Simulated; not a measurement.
Ge (I4₁/amd, No. 141; start mp-78; another form than the element's usual one): lattice constant a by level of theory

No measured value is used here.

| level (code) | value (Å) |
|---|---|
| LDA | ___ |
| PBE | 5.207 |
| PBEsol | 5.126 |
| PBE-D3(BJ) | 5.141 |
| PBE-D4 | 5.141 |
| r²SCAN | ___ |
| r²SCAN-D4 | 5.126 |
| r²SCAN+rVV10 | 5.129 |

**Question.** What belongs in the gaps?

**Answer.** 
- LDA, value (Å): 5.086
- r²SCAN, value (Å): 5.147

LDA, PBE, PBEsol, PBE-D3(BJ), PBE-D4, r²SCAN, r²SCAN-D4, r²SCAN+rVV10: the relaxation could not lower the start's symmetry, so the cell can be a saddle point above a distorted one. The program's density-functional and Hartree–Fock values are scalar-relativistic unless marked +SOC, with PAW data made under PBE.

A start named mp-… is a Materials Project structure, which can be a computed phase never made.
